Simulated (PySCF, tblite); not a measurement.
# C3H6O: diradical character

What do calculations give for the diradical character of C3H6O (`[CH2]O[CH]C`)?

Programs: tblite 0.8.0 and PySCF 2.14.0, with routines of our own; each step states its level. All values are computed. Atoms count from 0.

### 1 The system as given

10 atoms, charge 0, high-spin multiplicity 3; geometry from: distance geometry.

### 2 Geometry optimisation with GFN2-xTB, multiplicity 3

Job settings and geometry (Å):

```
{"job": {"kind": "relax", "method": "GFN2-xTB"}, "charge": 0, "multiplicity": 3}
C      1.861300     0.126800     0.238900
O      0.708900    -0.164700    -0.461400
C     -0.423200     0.468900    -0.034600
C     -1.487700    -0.413200     0.540100
H      2.641800    -0.623600     0.044000
H      2.226400     1.105700    -0.129700
H     -0.291500     1.431000     0.463500
H     -2.415400    -0.227300    -0.041900
H     -1.127100    -1.463200     0.396700
H     -1.693400    -0.240200     1.613300
```

Run with:

```
> OMP_NUM_THREADS=1 python exch_run.py task.json out
```

The driver reads the jobs from task.json and runs them one after another.

The log of the run:

```text
step      E/eV     max force
  0    -363.43636    2.435
  1    -363.62701    1.461
  2    -363.72545    0.892
  3    -363.80318    0.529
  4    -363.83757    0.407
  5    -363.84870    0.279
  6    -363.85615    0.301
  7    -363.86233    0.208
  8    -363.86676    0.190
  9    -363.87053    0.190
 10    -363.87436    0.179
 11    -363.87824    0.176
 12    -363.88163    0.151
 13    -363.88414    0.141
 14    -363.88614    0.127
 15    -363.88831    0.146
 16    -363.89105    0.157
 17    -363.89387    0.157
 18    -363.89576    0.113
 19    -363.89658    0.083
 20    -363.89685    0.108
 21    -363.89739    0.067
 22    -363.89792    0.058
 23    -363.89843    0.068
 24    -363.89885    0.061
 25    -363.89922    0.069
 26    -363.89965    0.065
 27    -363.90016    0.085
 28    -363.90059    0.073
 29    -363.90087    0.041
 30    -363.90108    0.042
 31    -363.90133    0.049
 32    -363.90163    0.044
 33    -363.90193    0.050
 34    -363.90220    0.053
 35    -363.90253    0.055
 36    -363.90310    0.076
 37    -363.90407    0.094
 38    -363.90535    0.108
 39    -363.90665    0.106
 40    -363.90793    0.093
 41    -363.90905    0.127
 42    -363.91026    0.158
 43    -363.91205    0.128
 44    -363.91449    0.260
 45    -363.91831    0.239
 46    -363.91721    0.597
 47    -363.91746    0.687
 48    -363.92769    0.993
 49    -363.93575    0.595
 50    -363.94179    0.270
 51    -363.94676    0.308
 52    -363.95011    0.453
 53    -363.95370    0.138
 54    -363.95639    0.105
 55    -363.95861    0.170
 56    -363.96003    0.163
 57    -363.96310    0.187
 58    -363.96482    0.203
 59    -363.96584    0.141
 60    -363.96716    0.090
 61    -363.96791    0.066
 62    -363.96829    0.066
 63    -363.96869    0.055
 64    -363.96912    0.082
 65    -363.96965    0.066
 66    -363.97011    0.107
 67    -363.97044    0.070
 68    -363.97096    0.045
 69    -363.97114    0.041
 70    -363.97135    0.040
 71    -363.97153    0.031
 72    -363.97165    0.025
 73    -363.97175    0.019
```

Step by step: (not every step is listed)

```
step  energy from step 0 (eV)  largest force (eV/Å)
   0                   0.0000                2.4353
   1                  -0.1907                1.4614
   2                  -0.2891                0.8916
   3                  -0.3668                0.5295
   4                  -0.4012                0.4068
   5                  -0.4123                0.2790
   6                  -0.4198                0.3008
   7                  -0.4260                0.2078
   8                  -0.4304                0.1904
  14                  -0.4498                0.1273
  20                  -0.4605                0.1082
  26                  -0.4633                0.0654
  32                  -0.4653                0.0440
  38                  -0.4690                0.1083
  44                  -0.4781                0.2598
  50                  -0.5054                0.2699
  56                  -0.5237                0.1625
  62                  -0.5319                0.0662
  68                  -0.5346                0.0448
  69                  -0.5348                0.0405
  70                  -0.5350                0.0396
  71                  -0.5352                0.0310
  72                  -0.5353                0.0251
  73                  -0.5354                0.0188
```

Distances of close pairs at the start and the end, largest changes first:

```
 bond  before (Å)  after (Å)  change (Å)
C0–H5       1.108      1.075      -0.033
C0–H4       1.100      1.071      -0.029
C3–H8       1.119      1.093      -0.027
C3–H7       1.111      1.085      -0.025
C2–C3       1.497      1.478      -0.019
C2–H6       1.091      1.078      -0.013
C3–H9       1.106      1.097      -0.009
C0–O1       1.380      1.372      -0.007
```

The final coordinates are the input of the step that follows.

### 3 Relaxing the molecule at PBE0-D3(BJ)/def2-SVP, multiplicity 3

Job settings and geometry (Å):

```
{"job": {"kind": "geom", "xc": "PBE0", "basis": "def2-SVP", "d3": "d3bj", "grid": 1, "mult": 3}, "charge": 0, "multiplicity": 3}
C      1.900894     0.197329     0.132699
O      0.802779    -0.246074    -0.560440
C     -0.407769     0.324695    -0.311030
C     -1.369960    -0.347112     0.587730
H      2.775634    -0.401012    -0.024757
H      1.758401     0.778409     1.025871
H     -0.598068     1.294306    -0.742476
H     -2.327496     0.163258     0.559257
H     -1.508815    -1.390317     0.294032
H     -1.007736    -0.363972     1.622957
```

The log of the run:

```text
step   0  E = -192.65013358  max force = 0.016158
step   1  E = -192.65086192  max force = 0.008483
step   2  E = -192.65091777  max force = 0.010822
step   3  E = -192.65145519  max force = 0.003198
step   4  E = -192.65084165  max force = 0.008811
step   5  E = -192.65148678  max force = 0.003675
step   6  E = -192.65157198  max force = 0.001058
step   7  E = -192.65159515  max force = 0.000739
step   8  E = -192.65164715  max force = 0.001000
step   9  E = -192.65170655  max force = 0.001068
step  10  E = -192.65177595  max force = 0.001381
step  11  E = -192.65191890  max force = 0.001766
step  12  E = -192.65199023  max force = 0.001795
step  13  E = -192.65235774  max force = 0.004382
step  14  E = -192.65261922  max force = 0.004905
step  15  E = -192.65226073  max force = 0.011247
step  16  E = -192.65294132  max force = 0.003268
step  17  E = -192.65314386  max force = 0.003113
step  18  E = -192.65339233  max force = 0.003896
step  19  E = -192.65370425  max force = 0.001082
step  20  E = -192.65384377  max force = 0.002443
step  21  E = -192.65396793  max force = 0.002216
step  22  E = -192.65405191  max force = 0.001219
step  23  E = -192.65410588  max force = 0.000611
step  24  E = -192.65411252  max force = 0.000433
optimisation converged
```

Wall time 66 s (1 thread of Arm Neoverse V2, shared host); peak memory 0.34 GiB.

Relaxation path: (the energy doesn't fall at every step)

```
step  energy from step 0 (eV)  largest force component (eV/Å)
   0                   0.0000                          0.8309
   1                  -0.0198                          0.4362
   2                  -0.0213                          0.5565
   3                  -0.0360                          0.1644
   4                  -0.0193                          0.4531
   5                  -0.0368                          0.1890
   6                  -0.0391                          0.0544
   7                  -0.0398                          0.0380
   8                  -0.0412                          0.0514
   9                  -0.0428                          0.0549
  10                  -0.0447                          0.0710
  11                  -0.0486                          0.0908
  12                  -0.0505                          0.0923
  13                  -0.0605                          0.2253
  14                  -0.0676                          0.2522
  15                  -0.0579                          0.5783
  16                  -0.0764                          0.1680
  17                  -0.0819                          0.1601
  18                  -0.0887                          0.2003
  19                  -0.0972                          0.0556
  20                  -0.1010                          0.1256
  21                  -0.1043                          0.1140
  22                  -0.1066                          0.0627
  23                  -0.1081                          0.0314
  24                  -0.1083                          0.0223
```

Close pairs (by a distance rule), those that changed most:

```
 bond  before (Å)  after (Å)  change (Å)
C0–H5       1.075      1.096      +0.021
C2–H6       1.078      1.099      +0.020
C0–H4       1.071      1.091      +0.019
C3–H8       1.093      1.109      +0.016
C0–O1       1.372      1.358      -0.014
C3–H7       1.085      1.099      +0.014
O1–C2       1.361      1.372      +0.011
C3–H9       1.097      1.103      +0.006
```

The final coordinates are the input of the step that follows.

```
                       at the end point  value
point group (found at 0.08 Å tolerance)     C1
                      dipole moment (D)    n/a
                                   ⟨S²⟩  2.007
```

### 4 Diradical character: CASSCF and SC-NEVPT2/def2-SVP (2,2), geometry of multiplicity 3

Job settings and geometry (Å):

```
{"job": {"kind": "cas", "basis": "def2-SVP", "active": "magnetic"}, "charge": 0, "high_spin_multiplicity": 3}
C      1.986636     0.223931    -0.094020
O      0.831157    -0.436852     0.176789
C     -0.309126     0.325976     0.153095
C     -1.524363    -0.367293     0.622715
H      2.860326    -0.427598    -0.138534
H      2.065254     1.265511     0.239074
H     -0.341107     1.098973    -0.626825
H     -2.370862     0.331765     0.674353
H     -1.816035    -1.202458    -0.045749
H     -1.364018    -0.802446     1.622944
```

Level: CASSCF and SC-NEVPT2/def2-SVP spin states, gas phase.

The log of the run:

```text
start orbitals: natural orbitals of the high-spin HF determinant (converged)
active space: 2 electrons in 2 orbitals, 15 closed; orbitals optimised for multiplicities 3 1
macro   0  E = -191.7033090658  dE =  0.000e+00  |g| = 7.027e-02
macro   1  E = -191.7042403803  dE = -9.313e-04  |g| = 2.708e-02
macro   2  E = -191.7043123037  dE = -7.192e-05  |g| = 1.407e-02
macro   3  E = -191.7043259623  dE = -1.366e-05  |g| = 2.299e-03
macro   4  E = -191.7043273951  dE = -1.433e-06  |g| = 1.132e-03
macro   5  E = -191.7043277451  dE = -3.501e-07  |g| = 3.970e-04
macro   6  E = -191.7043277737  dE = -2.860e-08  |g| = 1.370e-04
CASSCF converged, mean energy = -191.7043277737
2S+1 = 3  root 0  E(CAS) = -191.70078631  E(NEVPT2) = -192.26515061  occupations 1.000 1.000
2S+1 = 1  root 0  E(CAS) = -191.70786924  E(NEVPT2) = -192.27895116  occupations 1.364 0.636
2S+1 = 1  root 1  E(CAS) = -191.38752561  E(NEVPT2) = -192.18045278  occupations 1.573 0.427
2S+1 = 1  root 2  E(CAS) = -191.36766546  E(NEVPT2) = -192.15890811  occupations 1.660 0.340
D(spin-spin) = -0.1218 cm-1, E/D = 0.037
D(spin-orbit) = 0.0016 cm-1, D(total) = -0.1203 cm-1, E/D = 0.037
```

Wall time 1.5 s (1 thread of Arm Neoverse V2, shared host); peak memory 0.35 GiB.

In short:

```
                   quantity          value
                 J (CASSCF)      -777 cm⁻¹
                 J (NEVPT2)     -1514 cm⁻¹
low less high spin (NEVPT2)  -8.7 kcal/mol
         diradical index y0           0.64
               zero-field D    -0.120 cm⁻¹
```

Mulliken spin populations of the high-spin state:

```
atom  value (e)
  C0       0.92
  O1       0.11
  C2       0.90
  C3       0.00
  H4       0.01
  H5       0.02
  H6       0.02
  H7       0.00
  H8       0.02
  H9       0.01
```

The fields below are evaluated on a grid from the run's orbitals.

The spin density lies nearest to C0, C2 about 36 % each; O1 9 %.

### 5 Diradical character: CASSCF and SC-NEVPT2/def2-SVP (2,2), geometry of multiplicity 3

The job, as its differences from that of step 4:

```diff
@@ -1,2 +1,2 @@
-{"job": {"kind": "cas", "basis": "def2-SVP", "active": "magnetic"}, "charge": 0, "high_spin_multiplicity": 3}
+{"job": {"kind": "cas", "basis": "def2-SVP", "active": "natural", "max": 8, "thr": 0.006, "orbitals": "high"}, "charge": 0, "high_spin_multiplicity": 3}
 C      1.986636     0.223931    -0.094020
```

Level: CASSCF and SC-NEVPT2/def2-SVP spin states, gas phase.

The log of the run:

```text
start orbitals: natural orbitals of the high-spin HF determinant (converged)
active space: 2 electrons in 2 orbitals, 15 closed; orbitals optimised for multiplicities 3
macro   0  E = -191.7012983033  dE =  0.000e+00  |g| = 2.187e-02
macro   1  E = -191.7014380619  dE = -1.398e-04  |g| = 1.065e-02
macro   2  E = -191.7014834730  dE = -4.541e-05  |g| = 4.231e-03
macro   3  E = -191.7014866802  dE = -3.207e-06  |g| = 2.151e-03
macro   4  E = -191.7014874954  dE = -8.151e-07  |g| = 8.253e-04
macro   5  E = -191.7014875800  dE = -8.466e-08  |g| = 3.013e-04
macro   6  E = -191.7014875942  dE = -1.423e-08  |g| = 7.429e-05
CASSCF converged, mean energy = -191.7014875942
2S+1 = 3  root 0  E(CAS) = -191.70148759  E(NEVPT2) = -192.26563345  occupations 1.000 1.000
2S+1 = 1  root 0  E(CAS) = -191.70579232  E(NEVPT2) = -192.27852687  occupations 1.332 0.668
2S+1 = 1  root 1  E(CAS) = -191.39029282  E(NEVPT2) = -192.18006633  occupations 1.623 0.377
2S+1 = 1  root 2  E(CAS) = -191.37151440  E(NEVPT2) = -192.15777010  occupations 1.688 0.312
D(spin-spin) = -0.1208 cm-1, E/D = 0.033
D(spin-orbit) = 0.0016 cm-1, D(total) = -0.1193 cm-1, E/D = 0.034
```

Wall time 0.9 s (1 thread of Arm Neoverse V2, shared host); peak memory 0.35 GiB.

J and the spin gap of this run are not to be taken as properties: the orbitals were optimised for multiplicity 3 alone, so the other state lies too high.

### 6 Diradical character: HF/def2-SVP, geometry of multiplicity 3

The job, as its differences from that of step 5:

```diff
@@ -1,2 +1,2 @@
-{"job": {"kind": "cas", "basis": "def2-SVP", "active": "natural", "max": 8, "thr": 0.006, "orbitals": "high"}, "charge": 0, "high_spin_multiplicity": 3}
+{"job": {"kind": "bs", "xc": "HF", "basis": "def2-SVP", "rks": true, "grid": 1}, "charge": 0, "high_spin_multiplicity": 3}
 C      1.986636     0.223931    -0.094020
```

Level: HF/def2-SVP high-spin, broken-symmetry and restricted single points, gas phase.

The log of the run:

```text
high-spin state, multiplicity 3
final grid: 77064 points
cycle   1  E = -191.6235203379  dE =  5.044e-01  |g| = 3.532e-01  |ddm| = 2.286e+00
cycle   2  E = -191.6951687795  dE = -7.165e-02  |g| = 1.477e-01  |ddm| = 5.013e-01
cycle   3  E = -191.7063844087  dE = -1.122e-02  |g| = 5.960e-02  |ddm| = 1.633e-01
cycle   4  E = -191.7090324358  dE = -2.648e-03  |g| = 1.848e-02  |ddm| = 8.982e-02
cycle   5  E = -191.7094618394  dE = -4.294e-04  |g| = 9.209e-03  |ddm| = 3.885e-02
cycle   6  E = -191.7096187592  dE = -1.569e-04  |g| = 3.367e-03  |ddm| = 2.525e-02
cycle   7  E = -191.7096410534  dE = -2.229e-05  |g| = 1.275e-03  |ddm| = 9.367e-03
cycle   8  E = -191.7096437382  dE = -2.685e-06  |g| = 4.878e-04  |ddm| = 3.206e-03
cycle   9  E = -191.7096440825  dE = -3.443e-07  |g| = 1.794e-04  |ddm| = 1.113e-03
cycle  10  E = -191.7096441339  dE = -5.133e-08  |g| = 6.408e-05  |ddm| = 4.619e-04
cycle  11  E = -191.7096441411  dE = -7.256e-09  |g| = 2.227e-05  |ddm| = 1.868e-04
converged SCF energy = -191.7096441411

broken-symmetry state, M_S = 0, start: spins of the second site flipped
final grid: 35552 points
cycle   1  E = -191.7093509120  dE = -1.109e-02  |g| = 3.659e-02  |ddm| = 1.648e-01
cycle   2  E = -191.7110874447  dE = -1.737e-03  |g| = 1.763e-02  |ddm| = 6.737e-02
cycle   3  E = -191.7116575790  dE = -5.701e-04  |g| = 7.512e-03  |ddm| = 5.192e-02
cycle   4  E = -191.7117391664  dE = -8.159e-05  |g| = 4.149e-03  |ddm| = 1.835e-02
cycle   5  E = -191.7117659768  dE = -2.681e-05  |g| = 1.001e-03  |ddm| = 1.292e-02
cycle   6  E = -191.7117680379  dE = -2.061e-06  |g| = 4.174e-04  |ddm| = 3.170e-03
cycle   7  E = -191.7117683386  dE = -3.007e-07  |g| = 1.928e-04  |ddm| = 1.035e-03
cycle   8  E = -191.7117684227  dE = -8.412e-08  |g| = 6.181e-05  |ddm| = 6.354e-04
cycle   9  E = -191.7117684295  dE = -6.803e-09  |g| = 2.789e-05  |ddm| = 1.551e-04
converged SCF energy = -191.7117684295

<S^2> high spin = 2.0209, broken symmetry = 0.9838
E(HS) - E(BS) = 466.23 cm-1
J_noodleman = -466.23 cm-1
J_unprojected = -233.11 cm-1
J_yamaguchi = -449.52 cm-1

restricted closed-shell singlet
final grid: 35552 points
cycle   1  E = -191.6158660911  dE = -2.196e-02  |g| = 1.316e-01  |ddm| = 4.285e-01
cycle   2  E = -191.6192352004  dE = -3.369e-03  |g| = 1.218e-01  |ddm| = 2.499e-01
cycle   3  E = -191.6232013190  dE = -3.966e-03  |g| = 2.784e-02  |ddm| = 1.209e-01
cycle   4  E = -191.6238503585  dE = -6.490e-04  |g| = 1.063e-02  |ddm| = 8.317e-02
cycle   5  E = -191.6239346349  dE = -8.428e-05  |g| = 6.013e-03  |ddm| = 2.272e-02
cycle   6  E = -191.6239540545  dE = -1.942e-05  |g| = 1.661e-03  |ddm| = 1.221e-02
cycle   7  E = -191.6239557666  dE = -1.712e-06  |g| = 6.728e-04  |ddm| = 3.879e-03
cycle   8  E = -191.6239561574  dE = -3.908e-07  |g| = 3.852e-04  |ddm| = 2.536e-03
cycle   9  E = -191.6239562680  dE = -1.106e-07  |g| = 1.498e-04  |ddm| = 1.203e-03
cycle  10  E = -191.6239562895  dE = -2.146e-08  |g| = 5.501e-05  |ddm| = 5.770e-04
cycle  11  E = -191.6239562923  dE = -2.837e-09  |g| = 1.251e-05  |ddm| = 2.444e-04
converged SCF energy = -191.6239562923
```

Wall time 0.9 s (1 thread of Arm Neoverse V2, shared host); peak memory 0.35 GiB.

In short:

```
                                                                           quantity          value
                                                                      J (Yamaguchi)      -450 cm⁻¹
                                                      low less high spin, projected  -2.6 kcal/mol
closed shell less high spin (no spin gap: the broken-symmetry state lies far lower)  53.8 kcal/mol
```

### 7 Diradical character: M06-2X/def2-SVP, geometry of multiplicity 3

The job, as its differences from that of step 6:

```diff
@@ -1,2 +1,2 @@
-{"job": {"kind": "bs", "xc": "HF", "basis": "def2-SVP", "rks": true, "grid": 1}, "charge": 0, "high_spin_multiplicity": 3}
+{"job": {"kind": "bs", "xc": "M06-2X", "basis": "def2-SVP", "rks": true, "grid": 2}, "charge": 0, "high_spin_multiplicity": 3}
 C      1.986636     0.223931    -0.094020
```

With the program's defaults for keys left out, this is: M06-2X/def2-SVP high-spin, broken-symmetry and restricted single points, gas phase.

The log of the run:

```text
high-spin state, multiplicity 3
final grid: 77064 points
cycle   1  E = -192.7691874693  dE = -1.283e-02  |g| = 4.511e-02  |ddm| = 2.698e-01
cycle   2  E = -192.7699555005  dE = -7.680e-04  |g| = 3.357e-02  |ddm| = 7.703e-02
cycle   3  E = -192.7705031733  dE = -5.477e-04  |g| = 1.072e-02  |ddm| = 3.027e-02
cycle   4  E = -192.7705713499  dE = -6.818e-05  |g| = 4.538e-03  |ddm| = 1.344e-02
cycle   5  E = -192.7705935573  dE = -2.221e-05  |g| = 1.247e-03  |ddm| = 7.942e-03
cycle   6  E = -192.7705956693  dE = -2.112e-06  |g| = 5.677e-04  |ddm| = 3.185e-03
cycle   7  E = -192.7705959256  dE = -2.563e-07  |g| = 1.122e-04  |ddm| = 9.372e-04
cycle   8  E = -192.7705959402  dE = -1.463e-08  |g| = 3.185e-05  |ddm| = 3.064e-04
cycle   9  E = -192.7705959411  dE = -8.610e-10  |g| = 1.147e-05  |ddm| = 7.017e-05
converged SCF energy = -192.7705959411

broken-symmetry state, M_S = 0, start: spins of the second site flipped
final grid: 77064 points
cycle   1  E = -192.7770001713  dE = -1.185e-02  |g| = 3.026e-02  |ddm| = 2.280e-01
cycle   2  E = -192.7790957112  dE = -2.096e-03  |g| = 1.994e-02  |ddm| = 1.009e-01
cycle   3  E = -192.7796020820  dE = -5.064e-04  |g| = 1.557e-02  |ddm| = 3.999e-02
cycle   4  E = -192.7800290902  dE = -4.270e-04  |g| = 4.804e-03  |ddm| = 5.591e-02
cycle   5  E = -192.7801163006  dE = -8.721e-05  |g| = 1.643e-03  |ddm| = 3.154e-02
cycle   6  E = -192.7801211352  dE = -4.835e-06  |g| = 7.581e-04  |ddm| = 5.674e-03
cycle   7  E = -192.7801222376  dE = -1.102e-06  |g| = 2.302e-04  |ddm| = 2.889e-03
cycle   8  E = -192.7801223617  dE = -1.241e-07  |g| = 7.840e-05  |ddm| = 1.026e-03
cycle   9  E = -192.7801223734  dE = -1.162e-08  |g| = 2.290e-05  |ddm| = 3.542e-04
cycle  10  E = -192.7801223741  dE = -7.613e-10  |g| = 1.021e-05  |ddm| = 5.598e-05
converged SCF energy = -192.7801223741

<S^2> high spin = 2.0081, broken symmetry = 0.8194
E(HS) - E(BS) = 2090.81 cm-1
J_noodleman = -2090.81 cm-1
J_unprojected = -1045.41 cm-1
J_yamaguchi = -1758.81 cm-1

restricted closed-shell singlet
final grid: 77064 points
cycle   1  E = -192.7433302129  dE =  8.154e-03  |g| = 2.791e-01  |ddm| = 4.594e-01
cycle   2  E = -192.6848877935  dE =  5.844e-02  |g| = 5.422e-01  |ddm| = 7.645e-01
cycle   3  E = -192.7632602463  dE = -7.837e-02  |g| = 6.852e-02  |ddm| = 5.409e-01
cycle   4  E = -192.7641045792  dE = -8.443e-04  |g| = 1.381e-02  |ddm| = 5.704e-02
cycle   5  E = -192.7641758781  dE = -7.130e-05  |g| = 3.312e-03  |ddm| = 2.381e-02
cycle   6  E = -192.7641792976  dE = -3.419e-06  |g| = 9.510e-04  |ddm| = 6.306e-03
cycle   7  E = -192.7641796451  dE = -3.475e-07  |g| = 1.853e-04  |ddm| = 1.882e-03
cycle   8  E = -192.7641796597  dE = -1.456e-08  |g| = 6.002e-05  |ddm| = 4.206e-04
cycle   9  E = -192.7641796606  dE = -9.829e-10  |g| = 1.800e-05  |ddm| = 6.784e-05
converged SCF energy = -192.7641796606
```

Run time: 15 s. Hardware: 1 thread of Arm Neoverse V2, shared host; peak memory 0.42 GiB.

In short:

```
                                                                           quantity           value
                                                                      J (Yamaguchi)      -1759 cm⁻¹
                                                      low less high spin, projected  -10.1 kcal/mol
closed shell less high spin (no spin gap: the broken-symmetry state lies far lower)    4.0 kcal/mol
```

[end of part 1 of 2]
